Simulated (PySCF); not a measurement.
# C₄H₄S₂: NMR shifts, electronic excitations and K edges in gas and solvents, part 2 of 2

PySCF 2.14.0. Atoms count from 0.

**8. TDDFT and polarisability: wB97X-D/def2-SVPD in chloroform**

The job: settings as JSON, then the geometry in Å.

```
{"job": {"kind": "uv", "xc": "wB97X-D", "basis": "def2-SVPD", "solvent": "chloroform", "nstates": 6, "ntriplets": 0}, "charge": 0, "multiplicity": 1}
S      2.703944    -0.041744    -0.078188
C      0.950668     0.028560    -0.009874
C      0.096357    -1.016489    -0.269777
C     -1.271626    -0.644458    -0.137278
C     -1.438535     0.665521     0.218482
S      0.077415     1.463920     0.394844
H      2.923137     1.236778     0.292932
H      0.438531    -2.014700    -0.545522
H     -2.104380    -1.329973    -0.300505
H     -2.364674     1.211889     0.389645
```

Method: TDDFT wB97X-D/def2-SVPD, vertical, IEF-PCM chloroform (non-equilibrium linear response), core orbitals frozen in the response.

What it wrote:

```text
coarse grid: 10072 points
cycle   1  E = -950.6589713405  dE =  1.161e+00  |g| = 3.038e-01  |ddm| = 5.582e+00
cycle   2  E = -950.6725376509  dE = -1.357e-02  |g| = 2.799e-01  |ddm| = 1.453e+00
cycle   3  E = -950.6912265458  dE = -1.869e-02  |g| = 4.752e-02  |ddm| = 7.557e-01
cycle   4  E = -950.6919377349  dE = -7.112e-04  |g| = 1.737e-02  |ddm| = 1.498e-01
cycle   5  E = -950.6920244478  dE = -8.671e-05  |g| = 6.881e-03  |ddm| = 5.477e-02
cycle   6  E = -950.6920386913  dE = -1.424e-05  |g| = 1.485e-03  |ddm| = 1.782e-02
cycle   7  E = -950.6920397718  dE = -1.080e-06  |g| = 4.326e-04  |ddm| = 6.943e-03
final grid: 89816 points
cycle   8  E = -950.7908165008  dE = -7.112e-05  |g| = 4.800e-03  |ddm| = 1.561e-01
cycle   9  E = -950.7908193076  dE = -2.807e-06  |g| = 3.566e-03  |ddm| = 2.095e-02
cycle  10  E = -950.7908224130  dE = -3.105e-06  |g| = 5.308e-04  |ddm| = 9.106e-03
cycle  11  E = -950.7908225100  dE = -9.704e-08  |g| = 1.930e-04  |ddm| = 1.629e-03
cycle  12  E = -950.7908225238  dE = -1.377e-08  |g| = 7.310e-05  |ddm| = 1.025e-03
cycle  13  E = -950.7908225258  dE = -2.036e-09  |g| = 3.081e-05  |ddm| = 2.158e-04
cycle  14  E = -950.7908225262  dE = -4.368e-10  |g| = 6.137e-06  |ddm| = 1.042e-04
converged SCF energy = -950.7908225262

Static polarisability (au): isotropic 109.125, principal 71.739 114.299 141.339

Singlet excitations
state   eV       nm        f      main configurations
  1   4.8417    256.1   0.00348   H->L+1 0.85
  2   4.9429    250.8   0.25394   H->L 0.95
  3   5.7960    213.9   0.00643   H->L+2 0.68
  4   5.8385    212.4   0.09428   H-1->L 0.79, H->L+5 0.16
  5   6.0858    203.7   0.02111   H->L+3 0.61, H-1->L+1 0.15, H->L+4 0.09
  6   6.1588    201.3   0.00436   H-1->L+1 0.66, H->L+3 0.14
```

It took 16 s on 1 thread of Arm Neoverse V2, shared host; peak memory 0.8 GiB.

This run: HOMO -7.95 eV, LUMO 1.06 eV; lowest singlet 4.84 eV.

**9. Ultraviolet spectrum: wB97X-D/def2-SVPD in dimethylsulfoxide**

Settings changed since step 8:

```diff
@@ -1,2 +1,2 @@
-{"job": {"kind": "uv", "xc": "wB97X-D", "basis": "def2-SVPD", "solvent": "chloroform", "nstates": 6, "ntriplets": 0}, "charge": 0, "multiplicity": 1}
+{"job": {"kind": "uv", "xc": "wB97X-D", "basis": "def2-SVPD", "solvent": "dimethylsulfoxide", "nstates": 6, "ntriplets": 0}, "charge": 0, "multiplicity": 1}
 S      2.703944    -0.041744    -0.078188
```

Method: TDDFT wB97X-D/def2-SVPD, vertical, IEF-PCM dimethylsulfoxide (non-equilibrium linear response), core orbitals frozen in the response.

What it wrote:

```text
coarse grid: 10072 points
cycle   1  E = -950.6615077577  dE =  1.159e+00  |g| = 3.017e-01  |ddm| = 5.581e+00
cycle   2  E = -950.6756152848  dE = -1.411e-02  |g| = 2.746e-01  |ddm| = 1.381e+00
cycle   3  E = -950.6935525160  dE = -1.794e-02  |g| = 4.558e-02  |ddm| = 7.330e-01
cycle   4  E = -950.6942356757  dE = -6.832e-04  |g| = 1.643e-02  |ddm| = 1.499e-01
cycle   5  E = -950.6943148506  dE = -7.917e-05  |g| = 6.546e-03  |ddm| = 5.453e-02
cycle   6  E = -950.6943280651  dE = -1.321e-05  |g| = 1.412e-03  |ddm| = 1.741e-02
cycle   7  E = -950.6943291735  dE = -1.108e-06  |g| = 4.311e-04  |ddm| = 7.619e-03
final grid: 89816 points
cycle   8  E = -950.7930794990  dE = -7.134e-05  |g| = 4.819e-03  |ddm| = 1.564e-01
cycle   9  E = -950.7930824848  dE = -2.986e-06  |g| = 3.521e-03  |ddm| = 2.088e-02
cycle  10  E = -950.7930855003  dE = -3.015e-06  |g| = 5.059e-04  |ddm| = 8.632e-03
cycle  11  E = -950.7930855909  dE = -9.061e-08  |g| = 1.873e-04  |ddm| = 1.697e-03
cycle  12  E = -950.7930856043  dE = -1.339e-08  |g| = 6.939e-05  |ddm| = 1.007e-03
cycle  13  E = -950.7930856062  dE = -1.913e-09  |g| = 3.037e-05  |ddm| = 2.127e-04
cycle  14  E = -950.7930856066  dE = -4.263e-10  |g| = 5.955e-06  |ddm| = 1.030e-04
converged SCF energy = -950.7930856066

Static polarisability (au): isotropic 121.780, principal 82.200 128.253 154.886

Singlet excitations
state   eV       nm        f      main configurations
  1   4.9074    252.6   0.02245   H->L+1 0.79, H->L 0.09
  2   4.9461    250.7   0.23946   H->L 0.88, H->L+1 0.08
  3   5.8358    212.5   0.00824   H->L+2 0.67
  4   5.8428    212.2   0.09761   H-1->L 0.80, H->L+5 0.15
  5   6.0730    204.2   0.02375   H->L+3 0.73, H->L+4 0.08
  6   6.2134    199.5   0.00113   H-1->L+1 0.76
```

Wall time 16 s (1 thread of Arm Neoverse V2, shared host); peak memory 0.81 GiB.

In short: HOMO -7.97 eV, LUMO 1.04 eV; lowest singlet 4.91 eV.

**10. Core excitations: BHandHLYP/def2-SVPD+aug-pcX-1+pcseg-1**

Settings changed since step 9:

```diff
@@ -1,2 +1,2 @@
-{"job": {"kind": "uv", "xc": "wB97X-D", "basis": "def2-SVPD", "solvent": "dimethylsulfoxide", "nstates": 6, "ntriplets": 0}, "charge": 0, "multiplicity": 1}
+{"job": {"kind": "xas", "xc": "BHandHLYP", "basis": {"default": "aug-pcX-1", "H": "pcseg-1", "S": "def2-SVPD"}}, "charge": 0, "multiplicity": 1}
 S      2.703944    -0.041744    -0.078188
```

Level: core-valence-separated TDA BHandHLYP/aug-pcX-1 H:pcseg-1 S:def2-SVPD, K edges, non-relativistic, gas phase.

What it wrote:

```text
coarse grid: 10072 points
cycle   1  E = -950.7163058053  dE =  1.204e+00  |g| = 3.122e-01  |ddm| = 5.002e+00
cycle   2  E = -950.7256478056  dE = -9.342e-03  |g| = 3.040e-01  |ddm| = 1.169e+00
cycle   3  E = -950.7477460638  dE = -2.210e-02  |g| = 7.236e-02  |ddm| = 5.297e-01
cycle   4  E = -950.7491967869  dE = -1.451e-03  |g| = 2.218e-02  |ddm| = 1.552e-01
cycle   5  E = -950.7493248504  dE = -1.281e-04  |g| = 8.742e-03  |ddm| = 5.118e-02
cycle   6  E = -950.7493456607  dE = -2.081e-05  |g| = 2.150e-03  |ddm| = 1.628e-02
cycle   7  E = -950.7493471306  dE = -1.470e-06  |g| = 4.897e-04  |ddm| = 4.774e-03
final grid: 89816 points
cycle   8  E = -950.8231074653  dE = -4.680e-05  |g| = 2.073e-03  |ddm| = 5.228e-02
cycle   9  E = -950.8231075032  dE = -3.783e-08  |g| = 1.685e-03  |ddm| = 6.443e-03
cycle  10  E = -950.8231082119  dE = -7.088e-07  |g| = 3.629e-04  |ddm| = 3.020e-03
cycle  11  E = -950.8231082475  dE = -3.553e-08  |g| = 1.021e-04  |ddm| = 7.568e-04
cycle  12  E = -950.8231082504  dE = -2.899e-09  |g| = 3.158e-05  |ddm| = 2.177e-04
cycle  13  E = -950.8231082507  dE = -2.924e-10  |g| = 9.024e-06  |ddm| = 5.899e-05
converged SCF energy = -950.8231082507

C K edge
   eV          f      from atoms
  283.381   0.04449   C3
  283.509   0.01316   C2 C4
  283.517   0.10731   C4 C2
  284.212   0.06306   C1
  285.718   0.03470   C4
  285.913   0.01052   C2
  285.946   0.01513   C2
  286.050   0.01697   C3
  286.059   0.00974   C3
  286.209   0.01992   C1
  286.364   0.00189   C2
  286.535   0.01262   C3
  286.546   0.01876   C4
  286.582   0.05056   C1
  287.164   0.00060   C2
  287.327   0.00271   C2
  287.367   0.00568   C4
  287.385   0.00249   C3
  287.448   0.00034   C3
  287.528   0.00126   C2
```

Run time: 11 s. Hardware: 1 thread of Arm Neoverse V2, shared host; peak memory 0.82 GiB.

**11. Run by run: NMR shifts**

Shifts (ppm) of some atoms, chosen among heavy atoms and hydrogens apart, with basis size and wall time:

| run | C1 | C4 | C2 | H7 | H6 | S5 | S0 | functions | time |
| --- | --- | --- | --- | --- | --- | --- | --- | --- | --- |
| PBE0/pcSseg-1 in chloroform | 140.5 | 130.3 | 129.2 | 6.96 | 4.59 | 238 | -37 | 136 | 11 s |
| PBE0/pcSseg-1 in dimethylsulfoxide | 140.9 | 131.3 | 129.8 | 7.03 | 4.87 | 238 | -42 | 136 | 9.2 s |
| WP04/pcSseg-1 in chloroform | 145.3 | 132.9 | 129.5 | 6.64 | 4.02 | 253 | -1 | 136 | 9.3 s |
| wB97X-D/pcSseg-1 in chloroform | 143.5 | 132.8 | 130.7 | 6.97 | 4.50 | 240 | -39 | 136 | 12 s |

**12. Side by side: electronic excitations**

Excitations and ground-state properties, with basis size and wall time:

| run | lowest singlet (eV) | brightest (eV) | f | gap (eV) | α (Å³) | μ (D) | functions | time |
| --- | --- | --- | --- | --- | --- | --- | --- | --- |
| wB97X-D/def2-SVPD | 4.71 | 5.02 | 0.191 | 8.99 | 12.49 | 0.84 | 166 | 23 s |
| wB97X-D/def2-SVPD in chloroform | 4.84 | 4.94 | 0.254 | 9.00 | 16.17 | 1.04 | 166 | 16 s |
| wB97X-D/def2-SVPD in dimethylsulfoxide | 4.91 | 4.95 | 0.239 | 9.01 | 18.05 | 1.13 | 166 | 16 s |

The continuum's effect on the ground state:

| solvent | ε | polarisation energy (Eh) | μ (D) |
| --- | --- | --- | --- |
| chloroform | 4.71 | -0.0055 | 1.04 |
| dimethylsulfoxide | 46.83 | -0.0083 | 1.13 |

**13. What came out**

The summary covers parts 1 to 2.

| quantity | value |
| --- | --- |
| point group | Cs |
| rotational constants (main isotopes) | 5.32, 1.86, 1.38 GHz |
| ¹³C shifts against TMS (PBE0/pcSseg-1, chloroform) | 140.5, 134.5, 130.3, 129.2 ppm |
| ¹H shifts against TMS (PBE0/pcSseg-1, chloroform) | 7.10, 6.97, 6.96, 4.59 ppm |
| ³³S shifts against CS2 (PBE0/pcSseg-1, chloroform) | 238, -37 ppm |
| lowest singlet (wB97X-D/def2-SVPD) | 4.71 eV (264 nm), f = 0.001 |
| brightest single state of those computed | state 2, 5.02 eV, f = 0.191 |
| surface potential, least and greatest | -0.76 V and 1.47 V |
| C K edge | first line 283.38 eV, strongest 283.52 eV (f = 0.107) |
| range of the shift of S0 (PBE0/pcSseg-1 runs) | -42 to -37 ppm |
| range of the lowest singlet | 4.71 to 4.91 eV |

In words: Over 6 steps the energy fell by 0.037 eV; of the close pairs, S0–H6 changed most, 1.332 to 1.349 Å. At PBE0/pcSseg-1: The largest span, 510 ppm, is at S0, where the paramagnetic term is -522 ppm. NICS(1)zz of -24 ppm above the planar ring from C1 marks a diatropic (aromatic) ring current. The first singlet state (HOMO→LUMO+1 0.87) lies at 4.71 eV and is dark; of the 6 states computed, the strongest absorption comes from state 2 at 5.02 eV. At the C edge the strongest single line lifts a 1s electron of C4 into several orbitals, led by LUMO (weight 0.70), 0.1 eV above the first line. Absolute edge energies from this method are off by several eV; spacings are better. At one level, PBE0/pcSseg-1: In ppm, S0 moves most: its shift spreads over 5 ppm, from -42 (PBE0/pcSseg-1 in dimethylsulfoxide) to -37 (PBE0/pcSseg-1 in chloroform). The lowest singlet runs from 4.71 eV (wB97X-D/def2-SVPD) to 4.91 eV (wB97X-D/def2-SVPD in dimethylsulfoxide), while the orbital gap spans 8.99 to 9.01 eV. The lowest state need not be the same one in every run. The continuum holds electrostatics alone: no hydrogen bonds to the solvent, and the gas-phase geometry is kept.
